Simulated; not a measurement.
One start relaxed at several levels (unnamed code in def2-TZVP; correlated levels with the program's default frozen cores; r2SCANh unrestricted, CAM-B3LYP unrestricted, MP2 restricted, CCSD(T) restricted): CH2O, multiplicity 1.

```xyz
4

C     -0.0194     0.0343    -0.0065
O      1.1650    -0.1482     0.0015
H     -0.6672    -0.8687     0.0062
H     -0.4784     0.9826    -0.0012
```
Charge 0, spin multiplicity 1.

MP2 started from a stationary point reached with r2SCANh/def2-TZVP; CCSD(T) started from a stationary point reached with r2SCANh/def2-TZVP. Bonds are judged by distance (1.2 times the sum of covalent radii, 1.32 for bridging hydrogen, 1.5 where pieces are held stiffly; atoms across a flat four-ring of two O, N, S or halogen bridges, and doubly bridged s-block atoms, are not joined).

| level | first stationary point | lowering from it (kcal/mol) | final structure | point group | C–O bonds (Å) | C–H bonds (Å) | lowest mode (cm⁻¹) | rough cost (core-s, shared machine) |
|---|---|---|---|---|---|---|---|---|
| r2SCANh | minimum | 0.0 | same bonds | C2v | 1.196 | 1.108 | 1211 | 30 |
| CAM-B3LYP | minimum | 0.0 | same bonds | C2v | 1.195 | 1.105 to 1.106 | 1216 | 30 |
| MP2 | minimum | 0.0 | same bonds | C2v | 1.211 | 1.103 | 1204 | 20 (from a pre-relaxed start) |
| CCSD(T) | minimum | 0.0 | same bonds | C2v | 1.209 | 1.106 | 1188 | 100 (from a pre-relaxed start) |

No other multiplicity that converged ends lower.
r2SCANh, CAM-B3LYP: At the end point <S²> = 0.00.
